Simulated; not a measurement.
The input, for the program:

```yaml
crystal:
  periodic: [false, false, false]
  atoms:
    - {symbol: In, position_ang: [0.000000, 0.000000, 0.000000]}
    - {symbol: H, position_ang: [0.000000, 0.000000, 1.849800]}
basis:
  gaussian: {orbitals: def2-TZVPP}
magnetization: {spin_polarized: false, initial_magnetization: 2}
correlation: {method: bccd, electrons: outside_noble_gas, diis_vectors: 4}
scf: {lower_state_search: full}
```

```sh
$ dft run in.yaml --threads 1 --pin off --events-out ev --progress --plain --max-ram 2393MiB
```

Log:

```
562 factors; integrals over basis functions are off by at most 1.3e-3 eV
mean field evaluation 1: about -5161.9208 eV, gradient 5.8e0 eV
mean field evaluation 2: about -5161.9246 eV, gradient 5.8e0 eV
mean field evaluation 4: about -5162.4434 eV, gradient 1.4e0 eV
mean field evaluation 8: about -5162.5427 eV, gradient 2.1e-1 eV
mean field evaluation 16: about -5161.9210 eV, gradient 5.8e0 eV
mean field evaluation 32: about -5162.5497 eV, gradient 6.5e-1 eV
mean field evaluation 64: about -5162.5435 eV, gradient 2.5e-6 eV
mean field evaluation 96: about -5162.5435 eV, gradient 2.9e-6 eV
mean field evaluation 128: about -5162.5289 eV, gradient 5.6e-1 eV
mean field -5162.54346092 eV, -189.7199728913 hartree, gradient 1.1e-6 eV, S^2 2.000000; 7 other end points of the search recorded, 0 dependent functions left out
mean field evaluation 160: about -5162.6859 eV, gradient 2.6e-1 eV
determinant -5162.54346092 eV, -189.7199728913 hartree, with singles and doubles -5164.09396464 eV, -189.7769528521 hartree
determinant -5159.55954113 eV, -189.6103158614 hartree, with singles and doubles -5161.12653074 eV, -189.6679016675 hartree
9 core orbitals not correlated: weight in the atoms' cores, before any rotation towards them, 0.999 or more for the frozen orbitals, at most 0.001 for the correlated occupied ones
reference -5162.54346092 eV, -189.7199728913 hartree; 3, 1 occupied and 52, 54 virtual orbitals, 562 factors
second order -1.08674575 eV of doubles, -0.03925464 eV of singles
cycle   1  -1.51585776 eV  change   -1.1e-1 eV  update   2.0e-2
cycle   2  -1.52111883 eV  change   -5.3e-3 eV  update   8.3e-3
cycle   3  -1.52220092 eV  change   -1.1e-3 eV  update   4.9e-3
cycle   4  -1.52300265 eV  change   -8.0e-4 eV  update   2.7e-3
cycle   5  -1.52280702 eV  change    2.0e-4 eV  update   9.7e-4
cycle   6  -1.52267806 eV  change    1.3e-4 eV  update   2.7e-4
cycle   7  -1.52273362 eV  change   -5.6e-5 eV  update   8.4e-5
cycle   8  -1.52274188 eV  change   -8.3e-6 eV  update   3.0e-5
cycle   9  -1.52275022 eV  change   -8.3e-6 eV  update   1.2e-5
cycle  10  -1.52275091 eV  change   -6.9e-7 eV  update   4.3e-6
Total energy: -5164.06621183 eV, -189.7759329550 hartree
```

Ran on 1 thread of Arm Neoverse V1, shared host: 3.1 s wall, 0.21 GiB peak host memory.
